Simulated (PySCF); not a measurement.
Molecule: `InChI=1S/C4H6O/c1-3-4(2)5/h3H,1H2,2H3`.

Structure with atom numbers: `[CH2:1]=[CH:2][C:3]([CH3:4])=[O:5]` (H(Xn): hydrogen on atom n). Ha(C1) is cis to C3; Hb(C1) is trans to C3.

Geometry PBE0-D3(BJ)/def2-SVP throughout; GIAO in PySCF, gas phase, one conformer, non-relativistic; equivalent atoms averaged; basis pcSseg-2.

Task: How do the absolute shieldings σ depend on the functional? (ppm; last column core-seconds on shared hosts with different chips, so compare them loosely)

Result: 
```csv
functional,kind,C3,C2,C1,C4,O5,H(C2),Ha(C1),Hb(C1),H(C4),core-s
HF,Hartree–Fock,-13.8,44.0,52.8,166.5,-329.4,25.17,25.36,25.45,29.46,10
LDA,LDA,-32.8,22.6,36.7,154.2,-391.6,24.29,24.37,24.41,28.48,24
PBE,GGA,-26.3,28.4,42.1,153.6,-368.9,24.80,24.91,24.96,28.92,41
BLYP,GGA,-31.2,23.9,38.9,149.1,-367.1,25.07,25.20,25.28,29.11,32
BP86,GGA,-26.0,28.7,42.3,153.0,-364.8,24.87,24.99,25.05,28.97,32
OPBE,GGA,-13.7,39.4,50.7,158.7,-342.3,24.76,24.90,24.94,28.93,31
KT2,GGA,-10.7,40.2,53.9,158.3,-318.3,24.96,25.13,25.19,28.99,32
KT3,GGA,-10.2,41.2,54.2,157.0,-311.5,25.12,25.32,25.38,29.15,32
B97-D,GGA,-20.7,33.2,46.5,153.4,-337.4,25.09,25.22,25.30,29.14,30
B3LYP,global hybrid,-28.6,27.0,41.0,153.1,-364.6,25.00,25.16,25.25,29.14,21
PBE0,global hybrid,-23.1,32.3,44.8,158.0,-365.1,24.77,24.92,24.99,29.00,20
mPW1PW91,global hybrid,-23.8,31.7,44.2,157.3,-365.1,24.83,24.99,25.06,29.05,20
WP04,global hybrid,-35.7,22.3,34.3,144.9,-343.9,25.41,25.61,25.66,29.39,46
B97-2,global hybrid,-19.7,35.1,47.3,157.6,-346.1,24.94,25.10,25.18,29.12,42
BHandHLYP,global hybrid,-24.1,32.4,44.6,158.4,-355.5,24.99,25.18,25.26,29.21,43
CAM-B3LYP,range-separated hybrid,-29.0,27.6,41.4,155.9,-359.8,24.87,25.02,25.11,29.08,57
wB97X-D,range-separated hybrid,-24.8,31.3,44.3,157.4,-360.3,24.88,25.01,25.09,29.11,54
LC-wPBE,range-separated hybrid,-26.6,31.2,43.2,160.3,-355.1,24.76,24.86,24.93,29.06,71
```

Task: Which nucleus moves most, in ppm?

Result: O5 (ketone oxygen): from -391.6 ppm with LDA to -311.5 ppm with KT3. The smallest spread is 0.99 ppm, at H(C4). Proton shifts span only some 12 ppm, so a few tenths of a ppm matter as much there as several ppm in carbon.

Hardware used for the timed runs behind this: one thread of Arm Neoverse N1 or Arm Neoverse V2 (where recorded). Some machines were shared with other jobs.
